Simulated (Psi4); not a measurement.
**C2H5B (SMILES B[C]C): UOMP3/3-21G (density fitting, density fitting for correlation)**

What is the vertical electron affinity of C2H5B at UOMP3/3-21G (density fitting, density fitting for correlation)? 

The calculation is run with Psi4 1.11.

1 further run of the same task is left out (set aside as unsound or not needed).

### 1 The structure to begin with

C2H5B has 8 atoms, charge 0, and is taken as a triplet. SMILES: `B[C]C`. The coordinates come from a GFN2-xTB relaxation.

Bond lengths: B1–C2 1.465 Å, C2–C3 1.439 Å, B1–H4 1.176 Å, B1–H5 1.183 Å, C3–H6 1.100 Å, C3–H7 1.096 Å, C3–H8 1.096 Å. Angles: B1–C2–C3 151.7°, C2–B1–H4 121.6°, C2–B1–H5 120.4°, C2–C3–H6 113.0°, C2–C3–H7 109.6°, C2–C3–H8 111.2°, H4–B1–H5 118.0°, H6–C3–H7 107.7°, H6–C3–H8 108.2°, H7–C3–H8 106.8°.

### 2 The charge distribution at UOMP3/3-21G (density fitting, density fitting for correlation)

Contents of c2h5b.py:

```python
import psi4

psi4.set_memory(1600000000)
psi4.set_num_threads(1)
psi4.core.set_output_file('psi4.out', False)

m = psi4.geometry("""
0 3
B     -0.914510     0.882590    -0.947350
C     -0.207300    -0.217660    -0.286340
C      0.690410    -0.725130     0.716830
H     -1.627420     0.694220    -1.863460
H     -0.781470     1.994140    -0.565440
H      0.887250    -0.003600     1.522990
H      1.651170    -0.979070     0.255000
H      0.301870    -1.645470     1.167750
""")

psi4.set_options({
    'reference': 'uhf',
    'scf_type': 'df',
    'mp_type': 'df',
})

energy_value, wavefunction = psi4.energy('omp3/3-21G', molecule=m, return_wfn=True)
psi4.oeprop(wavefunction, 'MAYER_INDICES', 'MULTIPOLE(3)', 'MBIS_CHARGES', 'ESP_AT_NUCLEI')
print(f'omp3/3-21G energy: {energy_value:.10f} Eh')
for k, v in sorted(psi4.core.scalar_variables().items()):
    print(f'{k:45s} {v:18.10f}')
```

Command:

```console
$ python c2h5b.py
```

psi4.out:

```text
For method 'OMP3', SCF Algorithm Type (re)set to DISK_DF.

   => Loading Basis Set <=

    Name: 3-21G
    Role: ORBITAL
    Keyword: BASIS

         ---------------------------------------------------------
                                   SCF
                              UHF Reference
                        1 Threads,   1525 MiB Core
         ---------------------------------------------------------

  ==> Geometry <==

    Molecular point group: c1
    Full point group: C1

    Geometry (in Angstrom), charge = 0, multiplicity = 3:

       Center              X                  Y                   Z               Mass
    ------------   -----------------  -----------------  -----------------  -----------------
         B           -0.818725369343     0.920945709297    -0.828920861045    11.009305360000
         C           -0.111515369343    -0.179304290703    -0.167910861045    12.000000000000
         C            0.786194630657    -0.686774290703     0.835259138955    12.000000000000
[... 4 lines of this table left out ...]
         H            0.397654630657    -1.607114290703     1.286179138955     1.007825032230

  Running in c1 symmetry.

  Rotational constants: A =      2.69491  B =      0.25955  C =      0.24760 [cm^-1]
  Rotational constants: A =  80791.42129  B =   7781.09165  C =   7422.76831 [MHz]
  Nuclear repulsion =   56.276453619193667

  Charge       = 0
  Multiplicity = 3
  Electrons    = 22
  Nalpha       = 12
  Nbeta        = 10

  ==> Algorithm <==

  SCF Algorithm Type is DISK_DF.
  DIIS enabled.
  MOM disabled.
  Fractional occupation disabled.
  Guess Type is SAD.
  Energy threshold   = 1.00e-08
  Density threshold  = 1.00e-08
  Integral threshold = 1.00e-12

  ==> Primary Basis <==

  Basis Set: 3-21G
    Blend: 3-21G
    Number of shells: 25
    Number of basis functions: 37
    Number of Cartesian functions: 37
    Spherical Harmonics?: false
    Max angular momentum: 1

   => Loading Basis Set <=

    Name: (3-21G AUX)
    Role: JKFIT
    Keyword: DF_BASIS_SCF

  ==> Integral Setup <==

  ==> DiskDFJK: Density-Fitted J/K Matrices <==

    J tasked:                  Yes
    K tasked:                  Yes
    wK tasked:                  No
    Integrals threads:           1
    Memory [MiB]:             1144
    Algorithm:                Core
    Integral Cache:           SAVE
    Schwarz Cutoff:          1E-12
    Fitting Condition:       1E-10

   => Auxiliary Basis Set <=

  Basis Set: (3-21G AUX)
    Blend: DEF2-UNIVERSAL-JKFIT
    Number of shells: 105
    Number of basis functions: 367
    Number of Cartesian functions: 367
    Spherical Harmonics?: false
    Max angular momentum: 4

  Minimum eigenvalue in the overlap matrix is 1.1019515489E-02.
  Reciprocal condition number of the overlap matrix is 2.6143721660E-03.
    Using symmetric orthogonalization.

  ==> Pre-Iterations <==

  SCF Guess: Superposition of Atomic Densities via on-the-fly atomic UHF (no occupation information).

   -------------------------
    Irrep   Nso     Nmo
   -------------------------
     A         37      37
   -------------------------
    Total      37      37
   -------------------------

  ==> Iterations <==

                           Total Energy        Delta E     RMS |[F,P]|

   @DF-UHF iter SAD:  -101.60584725257517   -1.01606e+02   0.00000e+00
   @DF-UHF iter   1:  -102.58410264944104   -9.78255e-01   6.19997e-03 DIIS/ADIIS
   @DF-UHF iter   2:  -102.64311956979726   -5.90169e-02   2.29660e-03 DIIS/ADIIS
   @DF-UHF iter   3:  -102.65360620199318   -1.04866e-02   1.09413e-03 DIIS/ADIIS
   @DF-UHF iter   4:  -102.65707946632969   -3.47326e-03   4.67652e-04 DIIS/ADIIS
   @DF-UHF iter   5:  -102.65790150099447   -8.22035e-04   2.08939e-04 DIIS/ADIIS
   @DF-UHF iter   6:  -102.65804937060815   -1.47870e-04   7.16785e-05 DIIS
   @DF-UHF iter   7:  -102.65806976362471   -2.03930e-05   2.33466e-05 DIIS
   @DF-UHF iter   8:  -102.65807128661004   -1.52299e-06   1.05163e-05 DIIS
   @DF-UHF iter   9:  -102.65807157000638   -2.83396e-07   4.07904e-06 DIIS
   @DF-UHF iter  10:  -102.65807161420597   -4.41996e-08   1.38492e-06 DIIS
   @DF-UHF iter  11:  -102.65807162047739   -6.27142e-09   3.17320e-07 DIIS
   @DF-UHF iter  12:  -102.65807162076146   -2.84075e-10   1.25685e-07 DIIS
   @DF-UHF iter  13:  -102.65807162080748   -4.60147e-11   4.80948e-08 DIIS
   @DF-UHF iter  14:  -102.65807162081488   -7.40386e-12   1.05124e-08 DIIS
   @DF-UHF iter  15:  -102.65807162081518   -2.98428e-13   3.07944e-09 DIIS
  Energy and wave function converged.

  ==> Post-Iterations <==

   @Spin Contamination Metric:   1.836848215E-02
   @S^2 Expected:                2.000000000E+00
   @S^2 Observed:                2.018368482E+00
   @S   Expected:                1.000000000E+00
   @S   Observed:                1.000000000E+00

    Orbital Energies [Eh]
    ---------------------

    Alpha Occupied:

       1A    -11.194213     2A    -11.178546     3A     -7.549546
       4A     -1.065769     5A     -0.865321     6A     -0.666974
       7A     -0.610286     8A     -0.602794     9A     -0.547201
      10A     -0.505480    11A     -0.382784    12A     -0.354617

    Alpha Virtual:

      13A      0.140649    14A      0.275864    15A      0.328868
      16A      0.335497    17A      0.339974    18A      0.368868
      19A      0.414850    20A      0.480944    21A      0.615405
[... 4 lines of this table left out ...]
      34A      1.461047    35A      1.534775    36A      1.837961
      37A      2.214598

    Beta Occupied:

       1A    -11.183811     2A    -11.154791     3A     -7.550106
[... 12 lines left out ...]
    Final Occupation by Irrep:
[... 6 lines left out ...]
  @DF-UHF Final Energy:  -102.65807162081518
[... 3 lines left out ...]
    Nuclear Repulsion Energy =             56.2764536191936671
    One-Electron Energy =                -247.9214384467805985
    Two-Electron Energy =                  88.9869132067717601
    Total Energy =                       -102.6580716208151784
[... 23 lines left out ...]
 Dipole X            :         -1.2555254            1.6341820            0.3786566
 Dipole Y            :          0.3580439           -0.6420239           -0.2839800
 Dipole Z            :         -1.4457310            1.8301451            0.3844141
[... 47 lines left out ...]
  DIE_IF_NOT_CONVERGED          => (empty)
[... 9 lines left out ...]
  E_CONVERGENCE                 => 1e-06           !
[... 16 lines left out ...]
  LS_THC_WEIGHTS_TOLERANCE      => (empty)
[... 1 line left out ...]
  MAX_MOGRAD_CONVERGENCE        => (empty)
[... 1 line left out ...]
  MBIS_D_CONVERGENCE            => (empty)
[... 30 lines left out ...]
  PCG_CONVERGENCE               => (empty)
[... 22 lines left out ...]
  RMS_MOGRAD_CONVERGENCE        => (empty)
  R_CONVERGENCE                 => (empty)
[... 15 lines left out ...]
	Warning: cc_lambda option is changed to TRUE
	For this residual convergence, default PCG convergence is:     1.00e-07
	For this energy convergence, default RMS orbital gradient is:     3.16e-07
	For this energy convergence, default MAX orbital gradient is:     2.00e-06
[... 33 lines left out ...]
	DF-SCS-MP2 Total Energy (a.u.)     :  -102.85532472191238
	DF-SOS-MP2 Total Energy (a.u.)     :  -102.85726169002857
	DF-SCS(N)-MP2 Total Energy (a.u.)  :  -102.72874624188839
[... 1 line left out ...]
	DF-MP2 Total Energy (a.u.)         :  -102.85145078568000
[... 12 lines left out ...]
	DF-MP2.5 Total Energy (a.u.)       :  -102.86474149562648
[... 1 line left out ...]
	DF-MP3 Total Energy (a.u.)         :  -102.87803220557296
[... 21 lines left out ...]
 ======================== DF-OMP3 ITERATIONS ARE CONVERGED ====================
[... 12 lines left out ...]
	DF-MP2.5 Total Energy (a.u.)       :  -102.86607520602742
[... 1 line left out ...]
	DF-MP3 Total Energy (a.u.)         :  -102.88069962637483
[... 3 lines left out ...]
	================ DF-OMP3 FINAL RESULTS ================================
[... 6 lines left out ...]
	DF-OMP3 Total Energy (a.u.)        :  -102.88069962622846
[... 14 lines left out ...]
 Dipole X            :         -1.1799277            1.6341820            0.4542543
 Dipole Y            :          0.2808384           -0.6420239           -0.3611855
 Dipole Z            :         -1.3737540            1.8301451            0.4563911
[... 9 lines left out ...]
 L = 3.  Multiply by 0.7117614979 to convert [e a0^3] to [Debye ang^2]
 Octupole XXX        :        -10.6295693           17.4929985            6.8634292
 Octupole XXY        :         -4.4468808            0.7351651           -3.7117158
 Octupole XXZ        :         10.9902577           -7.2049972            3.7852606
[... 6 lines of this table left out ...]
 Octupole ZZZ        :         -4.8604015           12.2760687            7.4156672

 ------------------------------------------------------------------------------------

 Electrostatic potentials at the nuclear coordinates:
 ---------------------------------------------
   Center     Electrostatic Potential (a.u.)
 ---------------------------------------------
    1  B           -11.376893297851
    2  C           -14.641568233495
    3  C           -14.635598778646
    4  H            -1.153371154280
    5  H            -1.151246824152
    6  H            -1.078817562847
    7  H            -1.069064448935
    8  H            -1.075058778979
 ---------------------------------------------
  ==> Computing MBIS Charges <==

  Electron Count from Grid (Expected Number): 22.00001 (22.00000)
  Difference:  0.00001

  MBIS Charges: (a.u.)
   Center  Symbol  Z      Pop.       Charge
      1       B    5    4.542820    0.457180
      2       C    6    6.196621   -0.196621
      3       C    6    6.263912   -0.263912
[... 4 lines of this table left out ...]
      8       H    1    0.875917    0.124083

  MBIS Dipoles: [e a0]
   Center  Symbol  Z        X           Y           Z
      1       B    5   -0.011456    0.020628   -0.010276
      2       C    6    0.111156   -0.108684    0.120210
      3       C    6   -0.053630    0.031344   -0.053728
[... 4 lines of this table left out ...]
      8       H    1   -0.022834   -0.035855    0.012665

  MBIS Quadrupoles: [e a0^2]
   Center  Symbol  Z      XX        XY        XZ        YY        YZ        ZZ
      1       B    5   -3.4510    0.0832   -0.2383   -3.7712   -0.0004   -3.5394
      2       C    6   -4.6573    0.1202   -0.2304   -4.7759    0.0820   -4.7180
      3       C    6   -4.7045    0.0177   -0.0448   -4.7041    0.0145   -4.7200
[... 4 lines of this table left out ...]
      8       H    1   -0.5043    0.0012    0.0061   -0.5080   -0.0038   -0.5077

  MBIS Octupoles: [e a0^3]
   Center  Symbol  Z      XXX       XXY       XXZ       XYY       XYZ       XZZ       YYY       YYZ       YZZ       ZZZ
      1       B    5   -0.0107    0.0382    0.0056   -0.0498    0.0163    0.0079    0.0799   -0.0521    0.0251    0.0085
      2       C    6    0.1961   -0.0324    0.0278    0.1028    0.0706   -0.0064   -0.5007    0.0508   -0.0234    0.2206
      3       C    6   -0.2143   -0.0160    0.1514    0.0010   -0.1586    0.1231    0.1115   -0.1002   -0.0910   -0.1061
[... 4 lines of this table left out ...]
      8       H    1   -0.0519   -0.0173    0.0108   -0.0141   -0.0048   -0.0133   -0.0543   -0.0004   -0.0234    0.0142

  MBIS Radial Moments:
   Center  Symbol  Z      [a0^2]      [a0^3]      [a0^4]
      1       B    5   10.761676   28.286996   88.320386
      2       C    6   14.151251   34.461022   99.822678
      3       C    6   14.128562   34.021201   97.174601
[... 4 lines of this table left out ...]
      8       H    1    1.519980    2.819975    6.210304

  MBIS Valence Widths: [a0]
   Center  Symbol  Z     Width
      1       B    5    0.564368
      2       C    6    0.514686
      3       C    6    0.509991
      4       H    1    0.432392
      5       H    1    0.434608
      6       H    1    0.387401
      7       H    1    0.384342
      8       H    1    0.384557

  MBIS Valence Charges: (a.u.)
   Center  Symbol  Z     Charge
      1       B    5   -2.855635
      2       C    6   -4.538746
      3       C    6   -4.619663
      4       H    1   -1.179164
      5       H    1   -1.185488
      6       H    1   -0.886023
      7       H    1   -0.870063
      8       H    1   -0.875917

  Mayer Bond Indices:

  Total Bond Index:
  Irrep: 1 Size: 8 x 8

                 1                   2                   3                   4                   5

    1     0.00000000000000     1.15410499739252    -0.00749325438480     0.92958886834353     0.92360661357647
    2     1.15410499739252     0.00000000000000     0.91031327292063     0.01054274861086     0.00919886628596
    3    -0.00749325438480     0.91031327292063     0.00000000000000     0.00201044024934     0.00133173004508
[... 4 lines of this table left out ...]
    8     0.00701899275975     0.00011415214715     0.86637736547482     0.00051767602515     0.00054654370144

                 6                   7                   8

    1     0.00139850172168     0.01007994326575     0.00701899275975
    2     0.00852684675456     0.00259043332751     0.00011415214715
    3     0.86098739154288     0.86034255996102     0.86637736547482
[... 4 lines of this table left out ...]
    8    -0.00551485398137    -0.00623780084582     0.00000000000000

  Alpha Contribution:
  Irrep: 1 Size: 8 x 8

                 1                   2                   3                   4                   5

    1     0.00000000000000     0.70720004090456     0.00067590568985     0.46214594475947     0.46144462946818
    2     0.70720004090456     0.00000000000000     0.41903603110116     0.00309708624457    -0.00339899027999
    3     0.00067590568985     0.41903603110116     0.00000000000000     0.00171253476143     0.00049447035954
[... 4 lines of this table left out ...]
    8     0.00618309283845    -0.00870907530668     0.44666611621116     0.00000317024983     0.00030767921130

                 6                   7                   8

    1     0.00084600960367     0.00909221386409     0.00618309283845
    2    -0.00006079351713    -0.01013662204847    -0.00870907530668
    3     0.44431426183923     0.44554180741850     0.44666611621116
[... 4 lines of this table left out ...]
    8    -0.00276220849611    -0.00323882442868     0.00000000000000

  Beta Contribution:
  Irrep: 1 Size: 8 x 8

                 1                   2                   3                   4                   5

    1     0.00000000000000     0.44690495648796    -0.00816916007465     0.46744292358405     0.46216198410830
    2     0.44690495648796     0.00000000000000     0.49127724181947     0.00744566236629     0.01259785656594
    3    -0.00816916007465     0.49127724181947     0.00000000000000     0.00029790548791     0.00083725968554
[... 4 lines of this table left out ...]
    8     0.00083589992130     0.00882322745383     0.41971124926366     0.00051450577533     0.00023886449014

                 6                   7                   8

    1     0.00055249211801     0.00098772940167     0.00083589992130
    2     0.00858764027169     0.01272705537598     0.00882322745383
    3     0.41667312970365     0.41480075254251     0.41971124926366
[... 4 lines of this table left out ...]
    8    -0.00275264548526    -0.00299897641714     0.00000000000000

  Atomic Valences:

 #  #
 Irrep: 1
      1:    3.018304662674897
      2:    2.095391317439182
      3:    3.493869505808972
      4:    0.937860708191233
      5:    0.930604259668652
      6:    0.862601026304973
      7:    0.860902673640208
      8:    0.862822075281116
```

Wall time 21 s (1 thread of Intel Xeon Platinum 8259CL at 2.50GHz (Skylake/Cascade Lake), shared host); peak memory 0.26 GiB.

Atomic charges (e):

| atom | MBIS |
| --- | --- |
| B1 | +0.457 |
| C2 | -0.197 |
| C3 | -0.264 |
| H4 | -0.179 |
| H5 | -0.185 |
| H6 | +0.114 |
| H7 | +0.130 |
| H8 | +0.124 |

(Continued in part 2 of 2.)
